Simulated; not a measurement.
Atom: silicon atom, Si (charge 0, triplet).

Wanted: electron affinity (to the quartet state of charge -1; a negative value means that the extra electron is unbound and the number depends on the basis; each state is the SCF solution reached for its spin), in eV. Correlated levels leave the core frozen unless marked. Open shells are spin-unrestricted. No spin-orbit coupling. No relativistic terms. Anions need diffuse functions: aug- sets have them; def2-D sets add few. CBS marks a two-point X^-3 extrapolation of the correlation energy; Hartree-Fock from the larger set.

Level to compare with: CCSD(T)/CBS(aug-cc-pV(T+d)Z,aug-cc-pV(Q+d)Z), 1.42 eV. It is a level with limits of its own, and the differences hold the functionals' basis error too.

Rank these functionals by how close they come to CCSD(T)/CBS(aug-cc-pV(T+d)Z,aug-cc-pV(Q+d)Z), closest first: wB97X/def2-TZVPD; r2SCAN/def2-TZVPD; PBE/def2-TZVPD.

r2SCAN/def2-TZVPD (meta-GGA, 1.34 eV, difference -0.08), PBE/def2-TZVPD (GGA, 1.22 eV, difference -0.20), wB97X/def2-TZVPD (range-separated hybrid, 1.06 eV, difference -0.36)
